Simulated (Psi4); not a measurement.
**CH3BCl (SMILES C[B]Cl) at UDSD-PBEP86/aug-cc-pVDZ (density fitting for correlation)**

Aim: the vertical doublet–quartet gap of CH3BCl at UDSD-PBEP86/aug-cc-pVDZ (density fitting for correlation), from 2 runs. 

The calculation is run with Psi4 1.11.

3 further runs of the same task are left out: 3 set aside as unsound or not needed.

## (1) Starting point

CH3BCl has 6 atoms, charge 0, and is taken as a doublet. SMILES: `C[B]Cl`. Geometry: relaxed at PBE0-D4/def2-TZVP.

Bond lengths: C1–B2 1.544 Å, B2–Cl3 1.727 Å, C1–H4 1.099 Å, C1–H5 1.095 Å, C1–H6 1.091 Å. Angles: C1–B2–Cl3 126.1°, B2–C1–H4 106.5°, B2–C1–H5 113.2°, B2–C1–H6 113.0°, H4–C1–H5 107.2°, H4–C1–H6 106.6°, H5–C1–H6 109.9°.

## (2) The energy at UDSD-PBEP86/aug-cc-pVDZ (density fitting for correlation)

The input, ch3bcl.xyz:

```xyz
6
CH3BCl
C     -0.289900     0.325200    -0.312400
B      0.195300    -1.059500     0.167700
Cl     1.467800    -1.355700     1.297800
H     -1.073500     0.641700     0.390700
H      0.494200     1.088800    -0.289700
H     -0.752000     0.295400    -1.300400
```

The input, calc.py:

```python
import psi4

psi4.set_memory(2200000000)
psi4.set_num_threads(1)
psi4.core.set_output_file('ch3bcl.out', False)

with open('ch3bcl.xyz') as f:
    atoms = ''.join(f.readlines()[2:])
geom = psi4.geometry('0 2\n' + atoms + 'symmetry c1\nno_reorient\nno_com')

psi4.set_options({
    'reference': 'uks',
    'puream': True,
    'e_convergence': 1e-09,
    'd_convergence': 1e-08,
    'scf_type': 'pk',
    'dft_radial_points': 99,
    'dft_spherical_points': 590,
    'num_frozen_docc': 7,
    'maxiter': 100,
})

result = psi4.energy("dsd-pbep86/aug-cc-pVDZ", molecule=geom)
print(f'total energy {result:.8f} hartree = {result * 27.211386:.5f} eV')
for k, v in sorted(psi4.core.scalar_variables().items()):
    print(f'{k:45s} {v:18.10f}')
```

Started as:

```console
$ python calc.py
```

ch3bcl.out:

```text
[...]
  Running in c1 symmetry.
[...]
  Nuclear repulsion =   76.029351716677780
[...]
  Multiplicity = 2
[...]
  Nalpha       = 16
  Nbeta        = 15
[...]
    Number of basis functions: 100
[...]
   @UKS iter   1:  -524.12254850064915   -4.37711e-01   4.97233e-03 DIIS/ADIIS
[...]
   @UKS iter  13:  -524.26082972528093   -5.00222e-12   5.59129e-09 DIIS
[...]
   @S^2 Observed:                7.535244485E-01
[...]
    Orbital Energies [Eh]
    ---------------------
    Alpha Occupied:
       1A   -103.692296     2A    -10.859037     3A    -10.194162
       4A     -7.758832     5A     -7.755081     6A     -7.754945
       7A     -7.378403     8A     -1.039118     9A     -0.892647
      10A     -0.608413    11A     -0.537619    12A     -0.524419
      13A     -0.498341    14A     -0.445499    15A     -0.442540
      16A     -0.288703
    Alpha Virtual:
      17A      0.022867    18A      0.024866    19A      0.041906
      20A      0.044333    21A      0.045909    22A      0.069601
      23A      0.079419    24A      0.085611    25A      0.122179
[...]
  @UKS Final Energy:  -524.26082972528093
   => Energetics <=
    Nuclear Repulsion Energy =             76.0293517166777804
    One-Electron Energy =                -871.8091260974831584
    Two-Electron Energy =                 282.5429438552459374
    DFT Exchange-Correlation Energy =     -11.0239991997213629
    Empirical Dispersion Energy =           0.0000000000000000
    VV10 Nonlocal Energy =                  0.0000000000000000
    Total Energy =                       -524.2608297252809280
[...]
 Multipole Moments:
 ------------------------------------------------------------------------------------
     Multipole            Electronic (a.u.)      Nuclear  (a.u.)        Total (a.u.)
 ------------------------------------------------------------------------------------
 L = 1.  Multiply by 2.5417464519 to convert [e a0] to [Debye]
 Dipole X            :        -43.4498884           43.1961157           -0.2537728
 Dipole Y            :         46.5191136          -46.0475234            0.4715902
 Dipole Z            :        -37.6858776           37.4681668           -0.2177108
 Magnitude           :                                                    0.5780968
[...]
```

The script printed:

```text
total energy -524.45120461 hartree = -14271.04417 eV
CURRENT ENERGY                                   -524.4512046072
CURRENT REFERENCE ENERGY                         -524.2608297253
DD SOLVATION ENERGY                                 0.0000000000
DFT FUNCTIONAL TOTAL ENERGY                      -524.2608297253
DFT TOTAL ENERGY                                 -524.4512046072
DFT VV10 ENERGY                                     0.0000000000
DFT XC ENERGY                                     -11.0239991997
DOUBLE-HYBRID CORRECTION ENERGY                    -0.1903748819
DSD-PBEP86 DOUBLE-HYBRID CORRECTION ENERGY         -0.1903748819
DSD-PBEP86 TOTAL ENERGY                          -524.4512046072
GRID ELECTRONS ALPHA                               15.9999998706
GRID ELECTRONS BETA                                14.9999998086
GRID ELECTRONS TOTAL                               30.9999996793
NUCLEAR REPULSION ENERGY                           76.0293517167
ONE-ELECTRON ENERGY                              -871.8091260975
PCM POLARIZATION ENERGY                             0.0000000000
PE ENERGY                                           0.0000000000
SCF ITERATION ENERGY                             -524.2608297253
SCF ITERATIONS                                     13.0000000000
SCF TOTAL ENERGY                                 -524.2608297253
TWO-ELECTRON ENERGY                               282.5429438552
XC GRID RADIAL POINTS                              99.0000000000
XC GRID SPHERICAL POINTS                          590.0000000000
XC GRID TOTAL POINTS                           337718.0000000000
```

Run time: 22 s. Hardware: 1 thread of Intel Xeon 6975P-C (Granite Rapids), shared host; peak memory 0.97 GiB.

## (3) The quartet

The input, job.inp:

```
memory 2.2 GB

molecule m {
  0 4
  C     -0.289900     0.325200    -0.312400
  B      0.195300    -1.059500     0.167700
  Cl     1.467800    -1.355700     1.297800
  H     -1.073500     0.641700     0.390700
  H      0.494200     1.088800    -0.289700
  H     -0.752000     0.295400    -1.300400
  units angstrom
  symmetry c1
  no_reorient
  no_com
}

set {
  reference            uks
  puream               true
  e_convergence        1e-09
  d_convergence        1e-08
  scf_type             pk
  dft_radial_points    99
  dft_spherical_points 590
  num_frozen_docc      7
  maxiter              100
}

energy_value, wavefunction = energy('dsd-pbep86/aug-cc-pVDZ', return_wfn=True)
```

Started as:

```console
$ psi4 -i job.inp -o job.out -n 1
```

job.out:

```text
[...]
  Running in c1 symmetry.
[...]
  Nuclear repulsion =   76.029351716677780
[...]
  Multiplicity = 4
[...]
  Nalpha       = 17
  Nbeta        = 14
[...]
    Number of basis functions: 100
[...]
   @UKS iter   1:  -523.80793598512560   -1.23099e-01   6.00265e-03 ADIIS/DIIS
[...]
   @UKS iter  25:  -524.03389783393789   -1.67120e-11   6.13622e-09 DIIS
[...]
   @S^2 Observed:                3.760042142E+00
[...]
    Orbital Energies [Eh]
    ---------------------
    Alpha Occupied:
       1A   -103.821167     2A    -10.842175     3A    -10.318280
       4A     -7.897977     5A     -7.876944     6A     -7.874532
       7A     -7.288941     8A     -1.154443     9A     -0.871296
      10A     -0.668280    11A     -0.606472    12A     -0.554742
      13A     -0.510034    14A     -0.496790    15A     -0.478027
      16A     -0.273300    17A     -0.194744
    Alpha Virtual:
      18A      0.023318    19A      0.038895    20A      0.042032
      21A      0.046900    22A      0.068040    23A      0.077956
      24A      0.088926    25A      0.111763    26A      0.130106
[...]
  @UKS Final Energy:  -524.03389783393789
   => Energetics <=
    Nuclear Repulsion Energy =             76.0293517166777804
    One-Electron Energy =                -870.3197051229685712
    Two-Electron Energy =                 281.2738018304859793
    DFT Exchange-Correlation Energy =     -11.0173462581329424
    Empirical Dispersion Energy =           0.0000000000000000
    VV10 Nonlocal Energy =                  0.0000000000000000
    Total Energy =                       -524.0338978339378855
[...]
 Multipole Moments:
 ------------------------------------------------------------------------------------
     Multipole            Electronic (a.u.)      Nuclear  (a.u.)        Total (a.u.)
 ------------------------------------------------------------------------------------
 L = 1.  Multiply by 2.5417464519 to convert [e a0] to [Debye]
 Dipole X            :        -42.4403630           43.1961157            0.7557527
 Dipole Y            :         46.1802344          -46.0475234            0.1327109
 Dipole Z            :        -36.7578975           37.4681668            0.7102693
 Magnitude           :                                                    1.0455892
[...]
```

Wall time 37 s (1 thread of Intel Xeon 6975P-C (Granite Rapids), shared host); peak memory 0.97 GiB.

## (4) What came out

Level: UDSD-PBEP86/aug-cc-pVDZ (density fitting for correlation), 7 core orbitals frozen.

| quantity | value |
| --- | --- |
| doublet: total energy | -524.45120 Eh |
| doublet: HOMO energy (SCF part's orbitals) (highest over α and β) | -7.86 eV |
| doublet: LUMO energy (SCF part's orbitals) (lowest over α and β) | 0.24 eV |
| doublet: ⟨S²⟩ | 0.754 |
| quartet: total energy | -524.21444 Eh |
| quartet: HOMO energy (SCF part's orbitals) (highest over α and β) | -5.30 eV |
| quartet: LUMO energy (SCF part's orbitals) (lowest over α and β) | -5.25 eV |
| quartet: ⟨S²⟩ | 3.760 |
| vertical energy of the quartet above the doublet | 6.443 eV |

**Reading.** At this shape the quartet lies 6.44 eV (149 kcal/mol) above the doublet.
